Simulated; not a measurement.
How the band gap of rock-salt SrSe moves with the method

No measured gap is used here.

Put these levels in order of the band gap that they give for rock-salt SrSe, smallest first: HSE06, PBE, PBE0.

PBE (2.19 eV), HSE06 (3.05 eV), PBE0 (3.72 eV)

Computed values are for a static lattice. Spin–orbit coupling is included only where a level's name says +SOC; with heavier elements it mostly lowers gaps and can invert bands.  Values are at the measured cell. Cutoffs and k meshes differ between the levels. The program's density-functional and Hartree–Fock values are scalar-relativistic unless marked +SOC, with PAW data made under PBE.
